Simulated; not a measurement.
# O2 (oxygen): levels of theory compared

Wanted: a comparison of 6 runs (U-r2SCAN/STO-3G, U-r2SCAN0/STO-3G, U-wB97M-V/STO-3G, UPBE/STO-3G, UCCSDT(Q)/STO-3G, UCCSDT/STO-3G) of O2 (oxygen). 

The results are computed with an electronic-structure code.

35 further runs of the same task are left out: 14 that didn't finish, 21 set aside as unsound or not needed.

## Step 1: Starting point

The species is O2 (2 atoms), meant as a triplet with charge 0. SMILES: `O=O`. The O2–O1 distance was set to 1.789 Å, away from the relaxed value.

Bond lengths: O1–O2 1.789 Å.

## Step 2: The energy at U-r2SCAN/STO-3G (run 1)

File molecule.yaml:

```yaml
crystal:
  periodic: [false, false, false]
  atoms:
    - {symbol: O, position_ang: [1.019092, -0.329697, 0.524896]}
    - {symbol: O, position_ang: [-0.509550, 0.164850, -0.262450]}
basis:
  gaussian:
    orbitals: STO-3G
magnetization:
  spin_polarized: true
  initial_magnetization: 2
hamiltonian:
  xc: r2scan
accuracy: high
```

Launch:

```console
$ dft run molecule.yaml --threads 1 --pin off --max-ram 3480MiB --events-out events.jsonl --progress --plain --runs-dir runs
```

The program printed:

```text
Warning: RAYON_NUM_THREADS=1 ignored (pool sized by the plan → 1); use --threads N
Functional definition: r2SCAN
  name "r2SCAN"
  parameter k0 = 0.174
  parameter k1 = 0.065
  parameter a1 = 4.9479
  exchange = r2scan_x(k0 = k0, k1 = k1, a1 = a1)
  correlation = r2scan_c
149 factors; integrals over basis functions are off by at most 4.1e-8 eV
mean field evaluation 1: about -4029.8452 eV, gradient 1.5e0 eV
mean field evaluation 2: about -4029.8630 eV, gradient 5.1e-1 eV
mean field evaluation 4: about -4029.8191 eV, gradient 1.3e-1 eV
mean field evaluation 8: about -4029.8193 eV, gradient 3.2e-4 eV
mean field evaluation 16: about -4029.8257 eV, gradient 6.2e-2 eV
mean field evaluation 32: about -4029.8452 eV, gradient 1.5e0 eV
mean field -4029.83309837 eV, -148.0936348460 hartree, gradient 2.2e-8 eV, S^2 2.000350; 8 other end points of the search recorded, 0 dependent functions left out
reference -4029.83309850 eV, -148.0936348507 hartree; 9, 7 occupied and 1, 3 virtual orbitals, 149 factors
Total energy: -4029.83309850 eV, -148.0936348507 hartree
```

It took 6.3 s on 1 thread of Arm Neoverse V1, shared host; peak memory 0.14 GiB.

## Step 3: The energy at U-r2SCAN0/STO-3G (run 2)

File in.yaml:

```yaml
crystal:
  periodic: [false, false, false]
  atoms:
    - {symbol: O, position_ang: [1.019092, -0.329697, 0.524896]}
    - {symbol: O, position_ang: [-0.509550, 0.164850, -0.262450]}
basis:
  gaussian:
    orbitals: STO-3G
accuracy: high
hamiltonian:
  xc: {name: r2SCAN0}
magnetization:
  spin_polarized: true
  initial_magnetization: 2
```

Launch:

```console
$ dft run in.yaml --threads 1 --pin off --max-ram 3480MiB --events-out events.jsonl --progress --plain --runs-dir runs
```

The program printed:

```text
Warning: RAYON_NUM_THREADS=1 ignored (pool sized by the plan → 1); use --threads N
Functional definition: r2SCAN0
  name "r2SCAN0"
  parameter a = 0.25
[... 3 set-up lines as earlier in the session ...]
  exchange = (1 - a)*r2scan_x(k0 = k0, k1 = k1, a1 = a1) + a*exact_x
[... 1 set-up line as earlier in the session ...]
149 factors; integrals over basis functions are off by at most 4.1e-8 eV
mean field evaluation 1: about -4028.2047 eV, gradient 1.2e0 eV
mean field evaluation 2: about -4028.2165 eV, gradient 1.9e-1 eV
mean field evaluation 4: about -4028.1888 eV, gradient 3.2e-2 eV
mean field evaluation 8: about -4028.1888 eV, gradient 4.1e-5 eV
mean field evaluation 16: about -4028.4027 eV, gradient 1.3e0 eV
mean field evaluation 32: about -4029.1604 eV, gradient 4.7e-6 eV
mean field -4029.16041855 eV, -148.0689143189 hartree, gradient 2.3e-8 eV, S^2 2.291849; 7 other end points of the search recorded, 0 dependent functions left out
reference -4029.16041866 eV, -148.0689143226 hartree; 9, 7 occupied and 1, 3 virtual orbitals, 149 factors
Total energy: -4029.16041866 eV, -148.0689143226 hartree
```

It took 3.9 s on 1 thread of Arm Neoverse V1, shared host; peak memory 0.14 GiB.

Run 3 isn't shown in full; the table further down has it.

## Step 4: The energy at UPBE/STO-3G (run 4)

Changes to in.yaml since step 3:

```diff
@@ -8,5 +8,5 @@
     orbitals: STO-3G
+hamiltonian:
+  xc: {name: PBE}
 accuracy: high
-hamiltonian:
-  xc: {name: r2SCAN0}
 magnetization:
```

Launch:

```console
$ dft run in.yaml --threads 1 --pin off --max-ram 3480MiB --events-out events.jsonl --progress --plain --runs-dir runs
```

The program printed:

```text
Warning: RAYON_NUM_THREADS=1 ignored (pool sized by the plan → 1); use --threads N
Functional definition: PBE
  name "PBE"
  parameter kappa = 0.804
  parameter beta = 0.06672455060314922
  exchange = pbe_x(kappa = kappa, mu = beta*pi^2/3)
  correlation = pbe_c(beta = beta)
149 factors; integrals over basis functions are off by at most 4.1e-8 eV
mean field evaluation 1: about -4027.5181 eV, gradient 1.9e0 eV
mean field evaluation 2: about -4027.5451 eV, gradient 7.9e-1 eV
mean field evaluation 4: about -4027.5105 eV, gradient 1.3e-1 eV
mean field evaluation 8: about -4027.5106 eV, gradient 3.5e-4 eV
mean field evaluation 16: about -4026.1815 eV, gradient 3.8e-1 eV
mean field -4027.51060828 eV, -148.0082849097 hartree, gradient 2.5e-9 eV, S^2 2.000099; 1 other end points of the search recorded, 0 dependent functions left out
reference -4027.51060892 eV, -148.0082849329 hartree; 9, 7 occupied and 1, 3 virtual orbitals, 149 factors
Total energy: -4027.51060892 eV, -148.0082849329 hartree
```

Run time: 0.54 s. Hardware: 1 thread of Arm Neoverse V1, shared host.

Run 5 isn't shown in full; the table further down has it.

## Step 5: A single-point energy at UCCSDT/STO-3G (run 6)

File input.yaml:

```yaml
crystal:
  periodic: [false, false, false]
  atoms:
    - {symbol: O, position_ang: [1.019092, -0.329697, 0.524896]}
    - {symbol: O, position_ang: [-0.509550, 0.164850, -0.262450]}
basis:
  gaussian: {orbitals: STO-3G}
scf: {omitted_lower_state_checks: [cluster_reference, increment]}
correlation: {method: ccsdt, frozen_orbitals: {O: 1}}
accuracy: high
magnetization: {spin_polarized: true, initial_magnetization: 2}
```

Launch:

```console
$ dft run input.yaml --threads 1 --pin off --max-ram 3480MiB --events-out events.jsonl --progress --plain --runs-dir runs
```

The program printed:

```text
Warning: RAYON_NUM_THREADS=1 ignored (pool sized by the plan → 1); use --threads N
[... 20 lines left out ...]
2 core orbitals not correlated: weight in the atoms' cores, before any rotation towards them, 1.000 or more for the frozen orbitals, at most 0.000 for the correlated occupied ones
[... 74 lines left out ...]
WARN: these amplitudes may be one of several solutions (largest doubles amplitude 0.68, level shift 0.00 eV)
Total energy: -4017.45072185 eV, -147.6385909022 hartree
Checks for a lower state left out: cluster_reference, increment
```

It took 0.54 s on 1 thread of Arm Neoverse V1, shared host.

## Step 6: All runs side by side

| run | level | frozen core orbitals | energy (Eh) | ⟨S²⟩ | wall time |
| --- | --- | --- | --- | --- | --- |
| 1 | U-r2SCAN/STO-3G | – | -148.093635 | 2.000 | 6.3 s |
| 2 | U-r2SCAN0/STO-3G | – | -148.068914 | 2.292 | 3.9 s |
| 3 | U-wB97M-V/STO-3G | – | -148.120907 | 2.000 | 15 s |
| 4 | UPBE/STO-3G | – | -148.008285 | 2.000 | 0.54 s |
| 5 | UCCSDT(Q)/STO-3G | 2 | -147.638557 | 2.759 | 0.64 s |
| 6 | UCCSDT/STO-3G | 2 | -147.638591 | 2.759 | 0.54 s |

## Step 7: What came out

| quantity | value |
| --- | --- |
| run 6: total energy | -147.63859 Eh |
| run 6: correlation energy (2 core orbitals frozen) | -71.4 mEh |
| run 6: ⟨S²⟩ of the reference determinant | 2.759 |
| run 6: T1 diagnostic | 0.114 |

Totals of different functionals can't be ranked against each other. In runs 1, 2, 3, 4, 5, 6 the basis is minimal, so the values are rough. Spin contamination of the reference: run 5 ⟨S²⟩ = 2.76, run 6 ⟨S²⟩ = 2.76, run 2 ⟨S²⟩ = 2.29. Where it is this large, the reference is a mixture of spin states, and values that rest on it are in doubt. All runs together took 27 s, the longest 15 s.
